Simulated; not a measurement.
Input file:

```yaml
crystal:
  periodic: [false, false, false]
  atoms:
    - {symbol: N, position_ang: [0.071813, -0.114059, 0.735828]}
    - {symbol: C, position_ang: [-0.093061, 0.059668, -0.672709]}
    - {symbol: H, position_ang: [-0.016440, 0.801256, 1.148552]}
    - {symbol: H, position_ang: [0.066668, -0.996722, -1.165260]}
    - {symbol: H, position_ang: [0.840869, 0.524601, -1.105766]}
    - {symbol: H, position_ang: [-0.780120, 0.544864, -1.086799]}
basis:
  gaussian: {orbitals: 6-31G, point_charges: [{charge: 1.00, position_ang: [5.672, -0.963, 0.851]}]}
magnetization: {spin_polarized: false, initial_magnetization: 1}
correlation: {method: fic_mrcisd_q, electrons: valence, active_space: {window: {electrons: 3, orbitals: 3}, states: [{multiplicity: 2, weights: [1, 1]}], root: 2}}
scf: {lower_state_search: off}
```

```sh
$ dft run in.yaml --threads 1 --pin off --events-out ev --progress --plain --max-ram 2393MiB
```

How does this run end?

Refused. The input was made wrong on purpose (root beyond the states), so the run isn't a sound calculation of what was asked.
```
Error: the active space averages no state 2, counted from zero
```

Timing: the calculation behind this (6 atoms in its input) lasted 0.03 s of wall time on one thread of Arm Neoverse V1. The host was shared with other jobs. The program was a development build.
